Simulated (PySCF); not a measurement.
**BH2 (SMILES [BH2]) at 3 levels**

We compute a comparison of 3 runs (U-wB97X-V/cc-pVDZ, USVWN5/cc-pVDZ, UMP2/cc-pVDZ) of BH2. Input form: a Python script.

The calculation is run with PySCF 2.14.0.

4 further runs of the same task are left out: 4 set aside as unsound or not needed.

## Step 1: The system as given

The species is BH2 (3 atoms), meant as a doublet with charge 0. As SMILES, `[BH2]`. The B1–H2 distance was set to 2.550 Å, away from the relaxed value. At this shape a bond of the SMILES string is far longer than usual.

Bond lengths: B1–H3 1.159 Å.

## Step 2: A single-point energy at U-wB97X-V/cc-pVDZ (run 1)

Input file run.py:

```python
from pyscf import gto, dft

molecule = gto.M(
    atom=[
    ('B', (0.242223, -1.548125, -0.030172)),
    ('H', (0.280020, 0.985320, 0.260980)),
    ('H', (-0.563477, -2.200985, -0.548442)),
],
    max_memory=1860,
    spin=1,
    verbose=4,
    basis='cc-pvdz',
)

ks = dft.UKS(molecule)
ks.xc = 'wb97x-v'
ks.grids.level = 5
ks.nlcgrids.level = 1
ks.conv_tol = 1e-10
ks.kernel()
if not ks.converged:
    ks = ks.newton().run(ks.mo_coeff, ks.mo_occ)

energy = ks.e_tot
print('E = %.10f Eh' % energy)
```

Started as:

```
OMP_NUM_THREADS=1 python run.py
```

The program printed:

```text
PySCF version 2.14.0

[... 63 lines left out ...]
WARN: HOMO -0.153317638579534 >= LUMO -0.153317638579535
[... 62 lines left out ...]
converged SCF energy = -25.7838560186301  <S^2> = 0.94431774  2S+1 = 2.1856969
E = -25.7838560186 Eh
```

It took 9.6 s on 1 thread of Arm Neoverse V1, shared host; peak memory 0.19 GiB.

## Step 3: A single-point energy at USVWN5/cc-pVDZ (run 2)

Input file input.xyz:

```xyz
3
BH2
B      0.242223    -1.548125    -0.030172
H      0.280020     0.985320     0.260980
H     -0.563477    -2.200985    -0.548442
```

Input file run.py:

```python
from pyscf import gto, dft

molecule = gto.M(
    atom='input.xyz',
    basis='cc-pvdz',
    max_memory=1860,
    verbose=4,
    spin=1,
)

calc0 = dft.UKS(molecule, xc='svwn')
calc0.conv_tol = 1e-10
calc0.grids.level = 5
calc0.kernel()
if not calc0.converged:
    calc0 = calc0.newton().run(calc0.mo_coeff, calc0.mo_occ)

etot = calc0.e_tot
print('E = %.10f Eh' % etot)
```

Started as:

```
OMP_NUM_THREADS=1 python run.py
```

The program printed:

```text
PySCF version 2.14.0

[... 103 lines left out ...]
converged SCF energy = -25.4616877078043  <S^2> = 0.83059103  2S+1 = 2.0790296
E = -25.4616877078 Eh
```

It took 2.1 s on 1 thread of Arm Neoverse V1, shared host; peak memory 0.14 GiB.

## Step 4: A single-point energy at UMP2/cc-pVDZ (run 3)

Input file calc.py:

```python
from pyscf import gto, scf, mp

system = gto.M(
    atom='''
B      0.457735    -2.925532    -0.057017
H      0.529161     1.861985     0.493181
H     -1.064817    -4.159259    -1.036405
''',
    max_memory=1860,
    basis='cc-pvdz',
    unit='bohr',
    spin=1,
    charge=0,
    verbose=4,
)

hf = scf.UHF(system)
hf.conv_tol = 1e-10
hf.kernel()
if not hf.converged:
    hf = hf.newton().run(hf.mo_coeff, hf.mo_occ)

pt = mp.MP2(hf, frozen=1).run()
e_final = pt.e_tot
print('Final energy', e_final)
```

Started as:

```
OMP_NUM_THREADS=1 python calc.py
```

The program printed:

```text
PySCF version 2.14.0

[... 103 lines left out ...]
converged SCF energy = -25.6332301532604  <S^2> = 1.2081335  2S+1 = 2.415064
[... 1 line left out ...]
******** <class 'pyscf.mp.ump2.UMP2'> ********
nocc = (np.int64(3), np.int64(2)), nmo = (23, 23)
frozen orbitals 1
E(UMP2) = -25.6830039509312  E_corr = -0.0497737976707788
E(SCS-UMP2) = -25.6894258580405  E_corr = -0.0561957047800573
E_corr(same-spin) = -0.00407636818255063
E_corr(oppo-spin) = -0.0456974294882281
Final energy -25.683003950931177
```

Run time: 0.92 s. Hardware: 1 thread of Arm Neoverse V1, shared host; peak memory 0.12 GiB.

## Step 5: The series

| run | level | nlc grid | integration grid | energy (Eh) | dipole moment (D) of the reference | HOMO energy (eV) | LUMO energy (eV) | wall time |
| --- | --- | --- | --- | --- | --- | --- | --- | --- |
| 1 | U-wB97X-V/cc-pVDZ | 1 | 5 | -25.783856 | 1.81 | -9.06 | -0.34 | 9.6 s |
| 2 | USVWN5/cc-pVDZ | – | 5 | -25.461688 | 1.85 | -5.51 | -3.96 | 2.1 s |
| 3 | UMP2/cc-pVDZ | – | – | -25.683004 | 1.41 | -10.11 | 1.58 | 0.92 s |

## Step 6: What came out

| quantity | value |
| --- | --- |
| run 3: total energy | -25.68300 Eh |
| run 3: dipole moment (Hartree–Fock density) | 1.41 D |
| run 3: HOMO energy (Hartree–Fock orbitals) (highest over α and β) | -10.11 eV |
| run 3: LUMO energy (Hartree–Fock orbitals) (lowest over α and β) | 1.58 eV |
| run 3: correlation energy (1 core orbital frozen) | -49.8 mEh |
| run 3: ⟨S²⟩ of the reference determinant | 1.208 |

What this shows: Totals of different functionals can't be ranked against each other. Spin contamination of the reference: run 3 ⟨S²⟩ = 1.21, run 1 ⟨S²⟩ = 0.94. All runs together took 13 s, the longest 9.6 s.
